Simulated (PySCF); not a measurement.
# C3H5NO (H2NO ... C3H3): the cost of one run

Programs: PySCF 2.14.0, with routines of our own; each step states its level. All values are computed. Atoms count from 0.

### Step 1. The starting structure

10 atoms, charge 0, high-spin multiplicity 3; geometry from: GFN2-xTB fragments, placed rigidly.

The system (radical pair): H2NO···C3H3. The radical centres are 4.07 Å apart, tilted by 45 degrees; the spin sites are atoms 0, 1, 2, 3 (1 unpaired) and atoms 4, 5, 6, 7, 8, 9 (1 unpaired).

### Step 2. Magnetic exchange: CASSCF and SC-NEVPT2/def2-SVP (2,2)

Job settings and geometry (Å):

```
{"job": {"kind": "cas", "basis": "def2-SVP", "active": "magnetic", "zfs": true}, "charge": 0, "high_spin_multiplicity": 3, "spin_sites": [[[0, 1, 2, 3], 1], [[4, 5, 6, 7, 8, 9], 1]]}
N     -0.810300     0.226800    -2.775200
O     -2.082000     0.226500    -2.894400
H     -0.313100     1.104800    -2.901700
H     -0.312600    -0.651000    -2.901700
C      0.589700     0.226800     1.046800
C      1.245700    -0.469200     2.158700
C     -0.076000    -0.465100     2.155300
H      0.593300     1.283300     0.831500
H      2.150100    -0.745900     2.644900
H     -0.984800    -0.737000     2.635800
```

Method: CASSCF and SC-NEVPT2/def2-SVP spin states, gas phase.

The run is started by

```console
OMP_NUM_THREADS=1 python exch_run.py task.json out
```

One launch serves the whole session: the jobs run in the order shown.

Q: Estimate the wall time and peak memory of this first job on 1 thread of Arm Neoverse V1, shared host.

About 3.1 s, with a peak of 0.25 GiB.
